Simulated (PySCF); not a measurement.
Molecule: SMILES C=COC=O, C₃H₄O₂.

Atom-mapped SMILES (the numbers label the heavy atoms): `[CH2:1]=[CH:2][O:3][CH:4]=[O:5]`. Each H is labelled by its parent atom. Ha(C1) is cis to O3; Hb(C1) is trans to O3.

Geometry PBE0-D3(BJ)/def2-SVP throughout; GIAO in PySCF, gas phase, one conformer, non-relativistic; equivalent atoms averaged; functional PBE0.

For orientation, IGLO-III gives these shifts δ (against TMS, H2O at the same level): C2 149.4, C4 161.9, C1 104.0, O5 428.5, O3 262.7, H(C4) 7.98, H(C2) 8.08, Ha(C1) 5.13, Hb(C1) 4.77 ppm.

A run gave: C2 138.4, C4 150.3, C1 96.4, O5 416.7, O3 248.6, H(C4) 7.60, H(C2) 7.68, Ha(C1) 4.97, Hb(C1) 4.67 ppm (shifts δ (against TMS, H2O at the same level)).

**Question.** Which basis set was used in that run?
A. def2-TZVP
B. 6-31G*
C. pcSseg-1
D. cc-pVDZ

**Answer.** D. C2 tells them apart best: cc-pVDZ gives 138.4, pcSseg-1 gives 146.5, def2-TZVP gives 146.0, 6-31G* gives 133.6 ppm.

Time and hardware: 5 timed runs behind this (inputs of 9 atoms) took 4.7 to 22 s of wall time each (median 6 s), on one thread of Arm Neoverse V1 (where recorded). Some hosts were shared with other jobs.
